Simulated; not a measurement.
An input meant for Al₂B⁺ (charge 1, singlet; atoms displaced at random, 0.03 Å in each coordinate).

```yaml
crystal:
  periodic: [false, false, false]
  atoms:
    - {symbol: B, position_ang: [-0.118429, 0.419385, -0.983571]}
    - {symbol: Al, position_ang: [-0.462982, 0.835346, 0.981763]}
    - {symbol: h, position_ang: [0.500376, -1.293519, 0.005942]}
basis:
  gaussian: {orbitals: 6-31G, nuclear_model: gaussian}
total_charge: 1
hamiltonian: {xc: {name: B3LYP}, dispersion: d4, pseudopotentials: {relativity: scalar}}
scf: {lower_state_search: light}
```

```sh
$ dft run in.yaml --threads 4 --pin off --events-out ev --progress --plain --max-ram 3916MiB
```

Shortened log:

```
Error: YAML parse error: error: line 6 column 16: `h` is not an element symbol (H … Og, case-exact)
 --> <input>:6:16
4 |     - {symbol: B, position_ang: [-0.118429, 0.419385, -0.983571]}
5 |     - {symbol: Al, position_ang: [-0.462982, 0.835346, 0.981763]}
6 |     - {symbol: h, position_ang: [0.500376, -1.293519, 0.005942]}
7 | basis:
8 |   gaussian: {orbitals: 6-31G, nuclear_model: gaussian}
```

In this input an element symbol is wrong. The input was rejected before any iteration.

The run behind this (3 atoms in its input) lasted 0.05 s of wall time on 4 threads of Arm Neoverse V2. The host was shared with other jobs. The program was a development build.
